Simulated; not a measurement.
## Molecular dynamics of CH3NSi

Input:

```yaml
crystal:
  periodic: [false, false, false]
  atoms:
    - { symbol: C, position_ang: [-1.075588, -0.806416, 0.015306] }
    - { symbol: "N", position_ang: [0.279063, -1.021742, 0.444944] }
    - { symbol: Si, position_ang: [0.012457, 0.749051, -0.032885] }
    - { symbol: H, position_ang: [-0.229401, -1.577532, -0.604307] }
    - { symbol: H, position_ang: [0.922747, 1.136803, -1.082717] }
    - { symbol: H, position_ang: [0.132823, 1.455738, 1.213359] }
basis:
  gaussian: { orbitals: STO-3G }
hamiltonian:
  xc: pbe0
  dispersion: d4
md:
  timestep: 0.5
  n_steps: 200
  ensemble: nve
  temperature: 300.0
  initial_velocities: maxwell_boltzmann
  seed: 6462
```

Run as:

```bash
$ dft run input.yaml --threads 1 --pin off --max-ram 2048MiB --backend cpu --events-out ev --progress --plain --runs-dir out
```

It starts at the highest image of a converged band. Of that band: Neighbouring images differ by up to 1.7 eV, so the band resolves the path poorly. A vibrational analysis at the climbing image gives one clearly imaginary mode, 1595i cm⁻¹: a first-order saddle point.

Output, in part (step lines, the closing report, with atoms numbered from 0):

```
md step     0: t =     0.00 fs  T =   300.0 K  F+E_penalty+E_count = -10317.43337560 eV  E_kin = 0.155112 eV  conserved = -10317.27826360 eV  (24 SCF iters)
md step     1: t =     0.50 fs  T =   296.2 K  F+E_penalty+E_count = -10317.43130114 eV  E_kin = 0.153124 eV  conserved = -10317.27817741 eV  (30 SCF iters)
md step     2: t =     1.00 fs  T =   287.9 K  F+E_penalty+E_count = -10317.42683516 eV  E_kin = 0.148831 eV  conserved = -10317.27800418 eV  (30 SCF iters)
md step     3: t =     1.50 fs  T =   280.1 K  F+E_penalty+E_count = -10317.42260726 eV  E_kin = 0.144827 eV  conserved = -10317.27778007 eV  (30 SCF iters)
md step     4: t =     2.00 fs  T =   279.6 K  F+E_penalty+E_count = -10317.42210419 eV  E_kin = 0.144567 eV  conserved = -10317.27753765 eV  (30 SCF iters)
md step     5: t =     2.50 fs  T =   293.7 K  F+E_penalty+E_count = -10317.42915140 eV  E_kin = 0.151851 eV  conserved = -10317.27730049 eV  (29 SCF iters)
md step     6: t =     3.00 fs  T =   329.7 K  F+E_penalty+E_count = -10317.44753410 eV  E_kin = 0.170452 eV  conserved = -10317.27708181 eV  (29 SCF iters)
md step     7: t =     3.50 fs  T =   394.4 K  F+E_penalty+E_count = -10317.48078451 eV  E_kin = 0.203898 eV  conserved = -10317.27688653 eV  (29 SCF iters)
[... lines left out ...]
Total energy: -10319.97673634 eV, -379.2521499289 hartree
Atom 0 at    -0.947156    -0.853948    -0.103653 Å, force     6.085161     2.743028     1.273564 eV/Å
Atom 1 at     0.369789    -0.981471     0.540598 Å, force    -5.477706    -0.833956    -1.844322 eV/Å
Atom 2 at    -0.017247     0.728524    -0.001084 Å, force    -0.779241    -0.457361    -0.469092 eV/Å
Atom 3 at    -1.616760    -1.290347    -0.867249 Å, force     0.079287    -1.164910     1.044179 eV/Å
Atom 4 at     0.815960     0.934404    -1.161019 Å, force    -0.032073     0.556559     0.033426 eV/Å
Atom 5 at    -0.336484     1.949647     0.756862 Å, force     0.124572    -0.843359    -0.037755 eV/Å
Dipole moment:    -0.242184     0.314984    -0.153103 e Å
```

The steps, from the saved trajectory:

| time (fs) | T (K) | potential energy less start (eV) | conserved less start (meV/atom) |
| --- | --- | --- | --- |
| 0 | 300 | 0.000 | 0.00 |
| 3 | 330 | -0.014 | 0.20 |
| 6 | 1346 | -0.539 | 0.31 |
| 9 | 4069 | -1.951 | -0.36 |
| 12 | 5680 | -2.787 | -0.95 |
| 15 | 4937 | -2.399 | -0.22 |
| 18 | 5349 | -2.615 | -0.73 |
| 21 | 4324 | -2.083 | -0.39 |
| 24 | 1920 | -0.838 | -0.01 |
| 27 | 752 | -0.233 | 0.21 |
| 30 | 1694 | -0.719 | 0.18 |
| 33 | 4712 | -2.284 | -0.45 |
| 36 | 6136 | -3.025 | -1.22 |
| 39 | 4173 | -2.003 | -0.08 |
| 42 | 4292 | -2.069 | -0.80 |
| 45 | 2592 | -1.181 | 0.68 |
| 48 | 1859 | -0.808 | -0.40 |
| 51 | 2031 | -0.894 | 0.14 |
| 54 | 4291 | -2.067 | -0.54 |
| 57 | 5814 | -2.857 | -1.07 |
| 60 | 4695 | -2.275 | -0.36 |
| 63 | 4219 | -2.028 | -0.33 |
| 66 | 4192 | -2.020 | -1.37 |
| 69 | 1859 | -0.806 | -0.04 |
| 72 | 1256 | -0.493 | 0.25 |
| 75 | 2701 | -1.242 | -0.12 |
| 78 | 5123 | -2.496 | -0.43 |
| 81 | 5497 | -2.693 | -0.95 |
| 84 | 3627 | -1.720 | 0.06 |
| 87 | 3780 | -1.806 | -1.04 |
| 90 | 2834 | -1.311 | -0.18 |
| 93 | 2423 | -1.098 | -0.02 |
| 96 | 3048 | -1.422 | -0.10 |
| 99 | 4638 | -2.243 | -0.02 |

The run went to its last step. The conserved energy stayed within 1.9 meV per atom of its start (net change -0.58 meV per atom), so the integration is sound. The kinetic energy rose, since the run started high on the potential surface and went downhill. A run of 0.1 ps of so small a system gives no equilibrium averages. The orbitals stay closed-shell, which can raise the energy where a bond breaks towards radicals; this wasn't checked here. Limits of this set-up: minimal basis.

Between its relaxed ends the band would form N2–H4 and break C1–H4. These pairs go: N2–H4 1.29 → 2.45 Å, C1–H4 1.30 → 1.11 Å. In the last frame they stand as before the step (other bonds may differ from the relaxed reactants and products). These pairs come and go: their bonding changes 6 times, last at 64 of 100 fs, so the outcome isn't settled. It ends as one piece, CH3NSi. Pairs count as bonded within 1.25 times the sum of covalent radii (0.12 Å more for H–H).

Last frame:

```xyz
6
Properties=species:S:1:pos:R:3
C -0.947 -0.854 -0.104
N 0.370 -0.982 0.541
Si -0.017 0.729 -0.001
H -1.617 -1.290 -0.867
H 0.816 0.934 -1.161
H -0.337 1.950 0.757
```

Run time: 2.4 min on 1 thread of Arm Neoverse V2, with other jobs on the host, peak memory 0.076 GiB.
